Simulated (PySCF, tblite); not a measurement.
Isomers of C3H5N. Method: GFN2-xTB as coded in tblite; computed harmonic values from a numerical Hessian at the method's own geometry, unscaled. This tight-binding method is rough: wavenumbers can miss measured ones by several per cent, in bad cases by 10 to 20. One conformer each.

Electronic energies: PBE0/pcSseg-1 single points on the GFN2-xTB geometries (PySCF, gas phase).

| SMILES | electronic energy, lowest = 0 (kcal/mol) |
| --- | --- |
| CCC#N | 0.0 |
| C1=NCC1 | 29.5 |
| C#CCN | 42.8 |

Task: How do GFN2-xTB zero-point energies change the relative energies?

Result: 
```tsv
SMILES	ZPE (kcal/mol)	of it from modes above 1550 cm⁻¹	electronic (kcal/mol)	with ZPE, lowest = 0 (kcal/mol)	lowest mode (cm⁻¹)	rings
CCC#N	45.8	25.0	0.0	0.0	193	0
C1=NCC1	46.1	24.0	29.5	29.8	326	1
C#CCN	45.0	28.5	42.8	42.0	179	0
```

The zero-point energies span 1.1 kcal/mol, from `C#CCN` to `C1=NCC1`. The order is unchanged.

Task: And how do the electronic energies of GFN2-xTB itself compare?

Result: `CCC#N` 0.0; `C1=NCC1` 15.1; `C#CCN` 32.8 kcal/mol, lowest = 0. Against the energies above, taken from the same isomer `CCC#N`, the largest difference is 14.4 kcal/mol.

Task: What do entropy and thermal enthalpy add at 298.15 K and 1 bar (rigid rotor, harmonic oscillator, one conformer each)?

Result: 
```csv
SMILES,point group,symmetry number,S (cal/(mol K)),H − H(0) (kcal/mol),ZPE + H − H(0) − TS (kcal/mol)
CCC#N,Cs,1,68.4,3.57,29.0
C1=NCC1,Cs,1,63.5,2.92,30.1
C#CCN,Cs,1,69.1,3.75,28.2
```

Timing: 3 of the runs behind this (PBE0/pcSseg-1 NMR shielding; inputs of 9 atoms) needed 5.1 to 14 s of wall time each, on one thread (processor not recorded).
